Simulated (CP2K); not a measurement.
# NSF3 (SMILES N#S(F)(F)F) at PBE/TZV2P-MOLOPT-PBE-GTH (core potential)

What is the vertical singlet–triplet gap of NSF3 at PBE/TZV2P-MOLOPT-PBE-GTH (core potential)? 

Program for the calculation: CP2K 2026.2.

4 further runs of the same task are left out: 2 that didn't finish, 2 set aside as unsound or not needed.

## 1. Starting point

The species is NSF3 (5 atoms), meant as a singlet with charge 0. As SMILES, `N#S(F)(F)F`. The coordinates come from a PBE0-D4/def2-TZVP relaxation.

Bond lengths: N1–S2 1.409 Å, S2–F3 1.555 Å, S2–F4 1.555 Å, S2–F5 1.555 Å. Angles: N1–S2–F3 122.6°, N1–S2–F4 122.6°, N1–S2–F5 122.6°, F3–S2–F4 93.7°, F3–S2–F5 93.7°, F4–S2–F5 93.7°.

## 2. A single-point energy at PBE/TZV2P-MOLOPT-PBE-GTH (core potential)

Input file job.inp:

```
&GLOBAL
   PROJECT_NAME job
   RUN_TYPE ENERGY
   PRINT_LEVEL MEDIUM
&END GLOBAL

&FORCE_EVAL
   METHOD QUICKSTEP
   &DFT
      BASIS_SET_FILE_NAME BASIS_MOLOPT_UZH
      POTENTIAL_FILE_NAME POTENTIAL_UZH
      CHARGE 0
      MULTIPLICITY 1
      &QS
         METHOD GPW
         EPS_DEFAULT 1.0E-10
      &END QS
      &MGRID
         CUTOFF 400
         REL_CUTOFF 50
         NGRIDS 4
      &END MGRID
      &POISSON
         PERIODIC NONE
         POISSON_SOLVER MULTIPOLE
      &END POISSON
      ! SCF settings
      &SCF
         SCF_GUESS ATOMIC
         EPS_SCF 1.0E-06
         MAX_SCF 100
         ADDED_MOS 5
         &DIAGONALIZATION
            ALGORITHM STANDARD
         &END DIAGONALIZATION
         &MIXING
            METHOD BROYDEN_MIXING
            ALPHA 0.2
            NBUFFER 4
         &END MIXING
      &END SCF
      ! exchange and correlation
      &XC
         &XC_FUNCTIONAL PBE
         &END XC_FUNCTIONAL
      &END XC
      &PRINT
         &MOMENTS
            PERIODIC F
            REFERENCE COM
            MAX_MOMENT 1
         &END MOMENTS
         &MO ON
            ENERGIES T
            OCCUPATION_NUMBERS T
            NDIGITS 6
            &EACH
               QS_SCF 0
            &END EACH
            ADD_LAST NUMERIC
         &END MO
         &HIRSHFELD OFF
         &END HIRSHFELD
      &END PRINT
   &END DFT
   ! structure
   &SUBSYS
      &CELL
         ABC [angstrom] 9.1 9.2 9.5
         PERIODIC NONE
      &END CELL
      &COORD
         UNIT bohr
         N     -0.6607049    -0.0078424     3.0072724
         S     -0.0894596    -0.0010582     0.4072171
         F      1.9338890    -1.7750197    -0.7728602
         F     -2.0949882    -0.6001959    -1.6549088
         F      0.9112448     2.3840974    -0.9867205
      &END COORD
      &TOPOLOGY
         &CENTER_COORDINATES
         &END CENTER_COORDINATES
      &END TOPOLOGY
      &KIND N
         BASIS_SET TZV2P-MOLOPT-PBE-GTH-q5
         POTENTIAL GTH-PBE-q5
      &END KIND
      &KIND S
         BASIS_SET TZV2P-MOLOPT-PBE-GTH-q6
         POTENTIAL GTH-PBE-q6
      &END KIND
      &KIND F
         BASIS_SET TZV2P-MOLOPT-PBE-GTH-q7
         POTENTIAL GTH-PBE-q7
      &END KIND
   &END SUBSYS
&END FORCE_EVAL
```

Launch:

```sh
$ OMP_NUM_THREADS=1 cp2k.psmp -i job.inp > job.out 2>&1
```

What it wrote:

```text
CP2K| version string:                                       CP2K version 2026.2
[...]
 GLOBAL| Method name                                                        CP2K
[...]
 GLOBAL| Run type                                                         ENERGY
[...]
 DFT| Spin restricted Kohn-Sham (RKS) calculation                            RKS
 DFT| Multiplicity                                                             1
[...]
 DFT| Charge                                                                   0
[...]
 FUNCTIONAL| PBE:
 QS| Method:                                                                 GPW
[...]
 QS| Density cutoff [a.u.]:                                                200.0
[...]
 QS| Relative density cutoff [a.u.]:                                        25.0
[...]
                             - Atoms:                                          5
[...]
                             - Spherical basis functions:                    145
[...]
 Number of electrons:                                                         32
[...]
     1 NoMix/Diag. 0.20E+00    0.8     0.92577978       -93.2094134314 -9.32E+01
[...]
    29 Broy./Diag. 0.20E+00    1.0     0.00000093       -92.7969587226  4.70E-07
  *** SCF run converged in    29 steps ***
[...]
  Overlap energy of the core charge distribution:               0.00000172888016
  Self energy of the core charge distribution:               -242.08028421302259
  Core Hamiltonian energy:                                     67.26401528259535
  Hartree energy:                                             100.86993835357582
  Exchange-correlation energy:                                -18.85062987466943
  Total energy:                                               -92.79695872264068
[...]
                     Mulliken Population Analysis
 #  Atom  Element  Kind  Atomic population                           Net charge
       1     N        1          5.253074                             -0.253074
       2     S        2          5.109057                              0.890943
       3     F        3          7.212751                             -0.212751
       4     F        3          7.212576                             -0.212576
       5     F        3          7.212541                             -0.212541
 # Total charge                             32.000000                  0.000000
[...]
  Dipole moment [Debye]
    X=  0.4435605E+00 Y=  0.5470399E-02 Z= -0.2001716E+01  Total=      2.0502790
 ENERGY| Total FORCE_EVAL ( QS ) energy [hartree]            -92.796958722640682
[...]
```

Wall time 29 s (1 thread of Arm Neoverse V2, shared host); peak memory 1.1 GiB.

## 3. The triplet

Input file molecule.xyz:

```xyz
5

N     -0.349630    -0.004150     1.591380
S     -0.047340    -0.000560     0.215490
F      1.023370    -0.939300    -0.408980
F     -1.108620    -0.317610    -0.875740
F      0.482210     1.261610    -0.522150
```

Input file job.inp:

```
&GLOBAL
  PROJECT job
  RUN_TYPE ENERGY
  PRINT_LEVEL MEDIUM
&END
&FORCE_EVAL
  METHOD Quickstep
  &DFT
    BASIS_SET_FILE_NAME BASIS_MOLOPT_UZH
    POTENTIAL_FILE_NAME POTENTIAL_UZH
    MULTIPLICITY 3
    UKS T
    &QS
      METHOD GPW
      EPS_DEFAULT 1.0E-10
    &END
    &MGRID
      CUTOFF 400
      REL_CUTOFF 50
      NGRIDS 4
    &END
    &POISSON
      PERIODIC NONE
      POISSON_SOLVER MULTIPOLE
    &END
    &SCF
      SCF_GUESS ATOMIC
      EPS_SCF 1.0E-06
      MAX_SCF 40
      &OT
        MINIMIZER DIIS
        PRECONDITIONER FULL_ALL
      &END
      &OUTER_SCF
        EPS_SCF 1.0E-06
        MAX_SCF 10
      &END
    &END
    &XC
      &XC_FUNCTIONAL PBE
      &END
    &END
    &PRINT
      &MOMENTS
        PERIODIC F
        REFERENCE COM
        MAX_MOMENT 1
      &END
      &MO_CUBES
        NLUMO 1
        NHOMO -1
        WRITE_CUBE F
      &END
      &HIRSHFELD OFF
      &END
    &END
  &END
  &SUBSYS
    &CELL
      ABC 9.1 9.2 9.5
      PERIODIC NONE
    &END
    &TOPOLOGY
      COORD_FILE_NAME molecule.xyz
      COORD_FILE_FORMAT XYZ
      &CENTER_COORDINATES
      &END
    &END
    &KIND N
      BASIS_SET TZV2P-MOLOPT-PBE-GTH-q5
      POTENTIAL GTH-PBE-q5
    &END
    &KIND S
      BASIS_SET TZV2P-MOLOPT-PBE-GTH-q6
      POTENTIAL GTH-PBE-q6
    &END
    &KIND F
      BASIS_SET TZV2P-MOLOPT-PBE-GTH-q7
      POTENTIAL GTH-PBE-q7
    &END
  &END
&END
```

Launch:

```sh
$ OMP_NUM_THREADS=1 cp2k.psmp job.inp > job.out
```

What it wrote (excerpt; [...] marks lines left out):

```text
CP2K| version string:                                       CP2K version 2026.2
[...]
 GLOBAL| Method name                                                        CP2K
[...]
 GLOBAL| Run type                                                         ENERGY
[...]
 DFT| Spin unrestricted (spin-polarized) Kohn-Sham calculation               UKS
 DFT| Multiplicity                                                             3
[...]
 DFT| Charge                                                                   0
[...]
 FUNCTIONAL| PBE:
 QS| Method:                                                                 GPW
[...]
 QS| Density cutoff [a.u.]:                                                200.0
[...]
 QS| Relative density cutoff [a.u.]:                                        25.0
[...]
                             - Atoms:                                          5
[...]
                             - Spherical basis functions:                    145
[...]
 Number of electrons:                                                         17
[...]
     1 OT DIIS     0.15E+00    1.4     0.07598553       -89.6703999371 -8.97E+01
[...]
     5 OT DIIS     0.15E+00    1.5     0.00000088       -92.5961148884 -2.49E-09
  *** SCF run converged in     5 steps ***
[...]
  Overlap energy of the core charge distribution:               0.00000172888031
  Self energy of the core charge distribution:               -242.08028421302259
  Core Hamiltonian energy:                                     67.83476676081631
  Hartree energy:                                             100.54831792388890
  Exchange-correlation energy:                                -18.89891708893398
  Total energy:                                               -92.59611488837106
[...]
                     Mulliken Population Analysis
 #  Atom  Element  Kind  Atomic population (alpha,beta) Net charge  Spin moment
       1     N        1         2.845102     2.143142     0.011755     0.701960
       2     S        2         3.408666     2.233124     0.358210     1.175542
       3     F        3         3.589003     3.522348    -0.111351     0.066655
       4     F        3         3.579432     3.548299    -0.127731     0.031134
[...]
  Dipole moment [Debye]
    X=  0.1715214E+00 Y= -0.1096621E+00 Z= -0.3722116E+00  Total=      0.4242485
[...]
 HOMO - LUMO gap [eV] :    0.648319
 ENERGY| Total FORCE_EVAL ( QS ) energy [hartree]            -92.596114888371062
[...]
```

Run time: 2.2 min. Hardware: 1 thread of Arm Neoverse V2, shared host; peak memory 0.93 GiB.

## 4. Results

At PBE/TZV2P-MOLOPT-PBE-GTH (core potential):

| quantity | value |
| --- | --- |
| singlet: total energy | -92.79696 Eh |
| singlet: dipole moment | 2.05 D |
| singlet: HOMO energy | -8.20 eV |
| singlet: LUMO energy | -2.54 eV |
| singlet: HOMO–LUMO gap | 5.66 eV |
| triplet: total energy | -92.59611 Eh |
| triplet: dipole moment | 0.42 D |
| triplet: HOMO energy (highest over α and β) | -2.88 eV |
| triplet: ⟨S²⟩ | 2.003 |
| vertical energy of the triplet above the singlet | 5.465 eV |

What this shows: At this shape the triplet lies 5.47 eV (527 kJ/mol) above the singlet.
